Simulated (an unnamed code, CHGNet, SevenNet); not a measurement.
**Lattice parameter a of HgI (I4/mmm, No. 139) at several levels of theory**

No measured value is used here.

```
level (code)         value (Å)
-------------------  ---------
CHGNet 0.3.0             5.351
SevenNet-0               5.293
SevenNet-l3i5            5.251
LDA (unnamed code)                 …
PBE-D3(BJ) (unnamed code)      4.865
```

**Question.** Complete the blanks.

**Answer.** 
- LDA (unnamed code), value (Å): 4.698

Density-functional levels without +SOC have no spin–orbit coupling. The unnamed code's density-functional and Hartree–Fock values are scalar-relativistic unless marked +SOC, with PAW data made under PBE.

Machine-learned potentials (CHGNet 0.3.0, SevenNet-0, SevenNet-l3i5) are trained on DFT data: a solid inside that data is no test of them.
